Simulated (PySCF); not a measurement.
Species: isoxazole, C3H3NO.
SMILES with atom numbers: `[cH:1]1[cH:2][n:3][o:4][cH:5]1` (hydrogens: H6 on C1; H7 on C2; H8 on C5)

Computed with PySCF at PBE0/pcSseg-1 and CAM-B3LYP/def2-SVPD, non-relativistic, on one gas-phase PBE0-D3(BJ)/def2-SVP geometry that isn't relaxed in the solvent. The solvent is an IEF-PCM continuum (cavity from Bondi-type radii × 1.2). The model holds no explicit solvent molecules, cavitation or dispersion.

Gas phase at PBE0/pcSseg-1: HOMO -7.91 eV, LUMO -0.48 eV, dipole 3.00 D.

What does the continuum do to the energy, the frontier levels and the dipole at PBE0/pcSseg-1 in chloroform, dichloromethane and acetone?

```csv
solvent,ε,E(solvent) − E(gas) (kJ/mol),polarisation term (kJ/mol),distortion of the solute (kJ/mol),HOMO (eV),LUMO (eV),dipole (D)
chloroform,4.711,-16.71,-19.23,2.52,-7.88,-0.47,3.63
dichloromethane,8.93,-20.09,-23.76,3.67,-7.88,-0.47,3.76
acetone,20.49,-22.46,-27.07,4.61,-7.88,-0.48,3.86
```

Polarisation term: ½ Σ q·V over the induced surface charges. Distortion: the rise of the solute's own energy as its density leaves the gas-phase optimum. From chloroform to acetone the lowering changes by a factor 1.34, Onsager's factor (ε − 1)/(2ε + 1) by 1.30 and ε itself by 4.3.

Which radius a makes the point-dipole formula ΔE = −[(ε − 1)/(2ε + 1)]·μ²/a³ give the value in acetone, with the gas-phase dipole?

μ = 1.180 au and |ΔE| = 0.00856 Eh give a = 2.24 Å; the farthest nucleus lies 2.16 Å from the centroid of the nuclei. The formula assumes a rigid point dipole at the centre of a sphere.

Which Hirshfeld charges (PBE0/pcSseg-1) respond most in acetone (means over atoms taken as equivalent)?

```tsv
atoms	environment	gas (e)	solvent (e)	change
N3	pyridine-type nitrogen	-0.115	-0.157	-0.042
O4	ring oxygen	-0.029	-0.046	-0.017
H8	aromatic hydrogen	+0.079	+0.093	+0.014
H6	aromatic hydrogen	+0.066	+0.079	+0.013
H7	aromatic hydrogen	+0.073	+0.084	+0.011
C5	aromatic CH next to a ring oxygen	+0.028	+0.037	+0.009
C1	aromatic CH carbon	-0.092	-0.085	+0.007
C2	aromatic CH next to a ring nitrogen	-0.009	-0.005	+0.004
```

Which Mayer bond orders change most in acetone?

```tsv
bond	length (Å)	gas	solvent	change
N3–O4	1.361	1.010	0.997	-0.013
C1–C2	1.422	1.237	1.247	+0.010
O4–C5	1.333	1.107	1.098	-0.009
C5–H8	1.088	0.969	0.962	-0.007
C2–H7	1.090	0.968	0.962	-0.006
C5–C1	1.361	1.575	1.573	-0.002
C2–N3	1.307	1.626	1.625	-0.001
C1–H6	1.086	0.978	0.978	0.000
```

How do the nuclear quadrupole coupling constants eQVzz/h respond in acetone?

| nucleus | Q (barn) | gas (MHz) | solvent (MHz) | η gas | η solvent |
| --- | --- | --- | --- | --- | --- |
| 14N at N3 | 0.02044 | -5.82 | 5.77 | 0.96 | 0.92 |
| 17O at O4 | -0.0256 | -10.61 | -10.65 | 0.08 | 0.10 |

With η near 1 two principal values are almost equal in size and opposite in sign, so the sign of the constant can flip.

Gas phase at CAM-B3LYP/def2-SVPD: HOMO -9.26 eV, LUMO 0.54 eV, dipole 3.08 D.

What does the continuum do to the energy, the frontier levels and the dipole at CAM-B3LYP/def2-SVPD in chloroform and acetone?

```csv
solvent,ε,E(solvent) − E(gas) (kJ/mol),polarisation term (kJ/mol),distortion of the solute (kJ/mol),HOMO (eV),LUMO (eV),dipole (D)
chloroform,4.711,-16.75,-19.67,2.92,-9.22,0.58,3.80
acetone,20.49,-22.65,-28.06,5.41,-9.22,0.57,4.07
```

How does the static polarisability (CAM-B3LYP/def2-SVPD, frozen core, with the continuum's full static response) change?

| medium | isotropic (au) | principal values (au) | ⟨r²⟩ of the electrons (bohr²) |
| --- | --- | --- | --- |
| gas | 41.8 | 28.8, 46.2, 50.5 | 273.6 |
| chloroform | 51.2 | 34.4, 57.0, 62.0 | 273.1 |
| acetone | 54.8 | 37.0, 61.1, 66.2 | 273.0 |

The isotropic value in acetone is 1.31 times the gas-phase one; no cavity-field correction is applied. ⟨r²⟩ is taken about the centre of nuclear charge.

The run took about 16 s of CPU time (one thread, shared machine). This is the whole shielding run at PBE0/pcSseg-1 in acetone, SCF included.
